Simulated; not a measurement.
Basis-set extrapolation for C$_{4}$H$_{8}$F$_{2}$, SMILES `C[C@@H](F)[C@@H](C)F` (PBE0-D4/def2-TZVP geometry, frozen core). Multiplicity 1, RHF reference.

```
                      def2-TZVPP   def2-QZVPP
                 HF  -355.159343  -355.175181
    MP2 correlation    -1.188788    -1.281698
CCSD(T) correlation    -1.275579      not run
```

Energies in hartree. Use E(X) = E(∞) + A·exp(−7.88·√X) for Hartree–Fock and E(X) = E(∞) + B·X^(−2.97) for correlation, with X = 3 and 4, and add CCSD(T) minus MP2 of the smaller set to the MP2 limit.

**Question.** What is the CCSD(T) energy at the basis-set limit?

**Answer.** HF limit: -355.175181 + (-0.015838) × 0.13774 = -355.17736. MP2 limit: -1.281698 + (-0.092910) × 0.74074 = -1.35052. Higher-order term: -1.275579 − (-1.188788) = -0.08679. Total: -356.61467 hartree, 471.9 kJ/mol below CCSD(T)/def2-TZVPP.

Wall times of runs on this molecule (14 atoms): PBE0-D4/def2-TZVPP single point, 3.4 s; CCSD(T)/def2-TZVPP single point, 12 min. They ran on 4 threads of AMD EPYC 7R32. The hosts were shared with other jobs. The program was a development build.
